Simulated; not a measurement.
## How the smallest direct gap on the k points sampled of fluorite BaF₂ moves with the method

No measured value is used here.

| level (code) | value (eV) | cell (Å³/atom) |
|---|---|---|
| LDA+SOC | … | 19.86 |
| PBE | 6.93 | 19.86 |
| PBE-D3(BJ) | 6.91 | 19.93 |
| r²SCAN+SOC | 7.46 | 19.86 |
| HSE06 | … | 19.86 |
| Hartree–Fock | 17.82 | 19.86 |
| G0W0@HSE06 | 11.15 | 19.86 |

### Question
What belongs in the gaps?

### Answer

- LDA+SOC, value (eV): 6.51
- HSE06, value (eV): 8.86

At these levels the smallest gap is indirect and lower: LDA+SOC 6.44, PBE 6.83, PBE-D3(BJ) 6.81, r²SCAN+SOC 7.39, HSE06 8.75, Hartree–Fock 17.64, G0W0@HSE06 11.03 eV. Computed values are for a static lattice. Levels without +SOC have no spin–orbit coupling; where heavier elements are present it shifts gaps, mostly down, and can invert bands.  G0W0@HSE06: GW on a hybrid start was not checked against another program. G0W0@HSE06: the correction to the complete basis was taken at k points off the band edges. Values are at the measured cell; PBE-D3(BJ) at the level's own equilibrium cell. Cutoffs and k meshes differ between the levels. The program's density-functional and Hartree–Fock values are scalar-relativistic unless marked +SOC, with PAW data made under PBE.
